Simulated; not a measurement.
# C3H4FNO, SMILES N#CCOCF: a ranking of conformers

Computed with the DFT code, driven from Python.

Script `run_conformers.py`:
```python
"""Conformer energies of C3H4FNO."""

import dft as az
from rdkit import Chem
from rdkit.Chem import AllChem

rd = Chem.AddHs(Chem.MolFromSmiles("N#CCOCF"))
ids = list(AllChem.EmbedMultipleConfs(rd, numConfs=20, randomSeed=980, pruneRmsThresh=0.4))
field = [energy for _, energy in AllChem.MMFFOptimizeMoleculeConfs(rd)]
distinct = {round(e, 2): i for i, e in zip(ids, field)}
chosen = sorted(distinct.items())[:4]
found = []
for force_field, index in chosen:
    system = az.Crystal.molecule()
    for atom, xyz in zip(rd.GetAtoms(), rd.GetConformer(index).GetPositions()):
        system = system.atom(atom.GetSymbol(), xyz.round(5).tolist())
    job = system.calculation()
    job = job.basis(gaussian="cc-pVDZ").functional("r2scan")
    found.append(job.run(threads=1, pin="off").report["free_energy_ev"])
print("conformer   MMFF (kcal/mol)   this level (eV)")
for (force_field, index), e in zip(chosen, found):
    print(f"{index:9d} {force_field - chosen[0][0]:17.2f} {(e - min(found)):17.3f}")
```

Running `python run_conformers.py` prints:
```text
conformer   MMFF (kcal/mol)   this level (eV)
        7              0.00             0.000
        6              0.81             0.104
        1              1.95             0.093
        5              3.68             0.170
```

Caveats:
- The settings weren't tested for convergence.
- The conformers keep their force-field geometries.
- It ran for 21 s on 1 thread of Arm Neoverse V2, with other jobs on the host, peak memory 0.28 GiB.
